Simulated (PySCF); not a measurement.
2-cyanothioacetamide, C₃H₄N₂S.
SMILES: `N#CCC(N)=S`

Level: CAM-B3LYP/def2-SVPD in PySCF, non-relativistic, on one gas-phase PBE0-D3(BJ)/def2-SVP geometry that isn't relaxed in the solvent. The solvent is an IEF-PCM continuum (van der Waals radii × 1.2), and excitations are vertical TDDFT with non-equilibrium linear response and a frozen core. Only the electrostatic response of the medium enters.

Gas-phase singlets (H = HOMO, L = LUMO):

```tsv
state	E (eV)	λ (nm)	f	leading configurations
S1	3.466	358	0.000	H→L 98%
S2	5.129	242	0.198	H-1→L 93%
S3	5.944	209	0.080	H→L+1 86%
S4	6.298	197	0.009	H-1→L+1 90%
S5	6.469	192	0.062	H→L+2 80%, H→L+5 13%
```

How does the list change in acetone (ε = 20.49)?

```json
{"state": "S1", "E (eV)": "3.752", "λ (nm)": "330", "f": "0.000", "leading configurations": "H→L 99%", "change by rank (eV)": "+0.286"}
{"state": "S2", "E (eV)": "5.103", "λ (nm)": "243", "f": "0.279", "leading configurations": "H-1→L 96%", "change by rank (eV)": "-0.026"}
{"state": "S3", "E (eV)": "6.206", "λ (nm)": "200", "f": "0.107", "leading configurations": "H→L+1 84%", "change by rank (eV)": "+0.262"}
{"state": "S4", "E (eV)": "6.468", "λ (nm)": "192", "f": "0.076", "leading configurations": "H→L+2 51%, H→L+4 42%", "change by rank (eV)": "+0.170"}
{"state": "S5", "E (eV)": "6.519", "λ (nm)": "190", "f": "0.023", "leading configurations": "H-1→L+1 90%", "change by rank (eV)": "+0.050"}
```

The ground-state energy changes by -0.493 eV from gas to acetone. By how much does the total energy of gas-phase S1 change?

E(S1) = E(S0) + excitation energy, so it changes by -0.493 + 0.286 = -0.207 eV: it is lowered less than the ground state, which is what a blue shift means. This is the vertical state, with the slow part of the continuum still set for S0.

How do the frontier levels move from gas to acetone?

```json
{"orbital": "LUMO+2", "gas (eV)": "1.03", "solvent (eV)": "1.26", "change (eV)": "+0.23"}
{"orbital": "LUMO+1", "gas (eV)": "0.71", "solvent (eV)": "1.08", "change (eV)": "+0.37"}
{"orbital": "LUMO", "gas (eV)": "-0.47", "solvent (eV)": "-0.24", "change (eV)": "+0.23"}
{"orbital": "HOMO", "gas (eV)": "-8.05", "solvent (eV)": "-8.08", "change (eV)": "-0.03"}
{"orbital": "HOMO-1", "gas (eV)": "-8.55", "solvent (eV)": "-8.46", "change (eV)": "+0.09"}
{"orbital": "HOMO-2", "gas (eV)": "-11.59", "solvent (eV)": "-11.38", "change (eV)": "+0.21"}
{"orbital": "HOMO-3", "gas (eV)": "-11.78", "solvent (eV)": "-11.66", "change (eV)": "+0.12"}
```

The HOMO–LUMO gap goes from 7.58 to 7.84 eV.

Hardware: one thread, x86-64 server, no GPU, on a shared host. Cost: 58 s wall, 36 s CPU. This is the whole response run at CAM-B3LYP/def2-SVPD in acetone, SCF included.

Shape of the structure used: `[N:1]#[C:2][CH2:3][C:4]([NH2:5])=[S:6]`: C2–C3–C4–N5 -2°, H–N5–C4–C3 180°, H–N5–C4–C3 1°.
